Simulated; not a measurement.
## fcc Al

The numbers are results of PBE (PAW), not measurements.

Run with plane-wave cutoff 500 eV, 20×20×1 k mesh (along the axes of the cell as run), Fermi–Dirac smearing 0.1 eV, scalar-relativistic PAW data made under PBE.

Cell: relaxed at this level.

| Item | Result |
|---|---|
| surface energy of the (331) face | 0.97 J/m² |
| work function of the (331) face | 4.07 eV |

The slab of 19 atoms is relaxed and unreconstructed.

Computing time: roughly 40 core-minutes.
